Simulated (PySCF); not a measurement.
Job file and geometry (Å, from GFN2-xTB, dihedral held) of an NMR shielding run on SMILES C[C@H](N)CF, C3H8FN, GIAO PBE0/pcSseg-1 NMR shielding, non-relativistic, gas phase (PySCF); density fitting, a coarse starting grid and PySCF grid level 2 are the driver's defaults:

```
{"job": {"kind": "nmr", "xc": "PBE0", "basis": "pcSseg-1", "pop": false}, "charge": 0, "multiplicity": 1}
C     -1.060136    -0.732602    -0.368731
C      0.004110    -0.003754     0.464524
N     -0.234299     1.425207     0.578443
C      1.400220    -0.231022    -0.127880
F      2.343928    -0.314204     0.864355
H     -2.046606    -0.567416     0.060556
H     -0.871736    -1.802432    -0.389813
H     -1.060700    -0.356949    -1.390998
H      0.008960    -0.413054     1.480714
H     -1.078862     1.607195     1.107593
H     -0.344040     1.841282    -0.340777
H      1.452542    -1.176226    -0.677382
H      1.694056     0.600546    -0.774931
```

**Question.** Write the output of this run.

**Answer.** 
```
coarse grid: 10368 points
cycle   1  E = -273.2896316486  dE =  3.870e-01  |g| = 5.527e-01  |ddm| = 2.895e+00
cycle   2  E = -273.2625862277  dE =  2.705e-02  |g| = 7.146e-01  |ddm| = 9.184e-01
cycle   3  E = -273.3480448483  dE = -8.546e-02  |g| = 6.089e-02  |ddm| = 5.043e-01
cycle   4  E = -273.3486205474  dE = -5.757e-04  |g| = 2.672e-02  |ddm| = 5.719e-02
cycle   5  E = -273.3487734130  dE = -1.529e-04  |g| = 4.500e-03  |ddm| = 2.303e-02
cycle   6  E = -273.3487771964  dE = -3.783e-06  |g| = 1.547e-03  |ddm| = 4.423e-03
final grid: 99200 points
cycle   7  E = -273.3829651470  dE = -3.362e-05  |g| = 9.289e-03  |ddm| = 2.523e-02
cycle   8  E = -273.3829540159  dE =  1.113e-05  |g| = 1.211e-02  |ddm| = 1.666e-02
cycle   9  E = -273.3829844291  dE = -3.041e-05  |g| = 9.057e-04  |ddm| = 9.024e-03
cycle  10  E = -273.3829845621  dE = -1.330e-07  |g| = 2.143e-04  |ddm| = 7.453e-04
cycle  11  E = -273.3829845689  dE = -6.814e-09  |g| = 4.779e-05  |ddm| = 1.534e-04
cycle  12  E = -273.3829845693  dE = -3.919e-10  |g| = 2.007e-05  |ddm| = 4.484e-05
converged SCF energy = -273.3829845693

GIAO shielding tensors (ppm)
atom      isotropic    diamagn.    paramagn.     s11        s22        s33       span
  0 C      159.365     248.975     -89.610    134.550    156.991    186.553     52.003
  1 C      132.045     243.978    -111.933    123.339    127.424    145.373     22.034
  2 N      210.811     315.405    -104.595    172.666    219.984    239.781     67.115
  3 C       92.100     241.798    -149.698     60.927     81.471    133.901     72.974
  4 F      406.981     470.159     -63.179    363.419    390.288    467.236    103.816
  5 H       30.686      30.567       0.119     27.299     28.531     36.227      8.928
  6 H       30.487      30.396       0.092     26.154     28.021     37.287     11.132
  7 H       31.005      31.028      -0.023     28.287     29.300     35.428      7.141
  8 H       28.558      30.668      -2.111     25.768     27.468     32.437      6.669
  9 H       30.846      31.605      -0.759     24.376     27.773     40.388     16.012
 10 H       31.529      32.368      -0.839     26.023     29.435     39.128     13.105
 11 H       27.171      29.375      -2.203     22.576     29.026     29.912      7.336
 12 H       27.226      29.210      -1.984     23.652     28.547     29.478      5.826
```

The geometry is no minimum: GFN2-xTB, dihedral held.

Size and cost of the density-fitted run: 125 basis functions, about 8 core-seconds.
